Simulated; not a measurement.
Smallest direct gap on the k points sampled of fluorite SrCl2 at several levels of theory

No measured value is used here.

```json
[
 {"level (code)": "LDA+SOC", "value (eV)": "?"},
 {"level (code)": "PBE", "value (eV)": "?"},
 {"level (code)": "PBEsol", "value (eV)": "5.36"},
 {"level (code)": "PBEsol+SOC", "value (eV)": "5.36"},
 {"level (code)": "r²SCAN", "value (eV)": "5.99"},
 {"level (code)": "r²SCAN+SOC", "value (eV)": "5.99"},
 {"level (code)": "HISS", "value (eV)": "?"},
 {"level (code)": "LC-ωPBE", "value (eV)": "?"},
 {"level (code)": "PBE0", "value (eV)": "7.57"},
 {"level (code)": "Hartree–Fock", "value (eV)": "13.80"},
 {"level (code)": "G0W0@HSE06", "value (eV)": "8.70"},
 {"level (code)": "G0W0@PBE", "value (eV)": "8.08"}
]
```

Q: Some entries are withheld; supply them.

A: 
- LDA+SOC, value (eV): 5.16
- PBE, value (eV): 5.51
- HISS, value (eV): 7.45
- LC-ωPBE, value (eV): 12.20

At these levels the smallest gap is indirect and lower: LDA+SOC 4.88, PBE 5.35, PBEsol 5.15, PBEsol+SOC 5.15, r²SCAN 5.97, r²SCAN+SOC 5.97, HISS 7.28, LC-ωPBE 11.88, PBE0 7.35, Hartree–Fock 13.50, G0W0@HSE06 8.32, G0W0@PBE 7.71 eV. Computed values are for a static lattice. Levels without +SOC have no spin–orbit coupling; where heavier elements are present it shifts gaps, mostly down, and can invert bands.  G0W0@HSE06: GW on a hybrid start was not checked against another program. Values are at the measured cell. Cutoffs and k meshes differ between the levels. The program's density-functional and Hartree–Fock values are scalar-relativistic unless marked +SOC, with PAW data made under PBE.
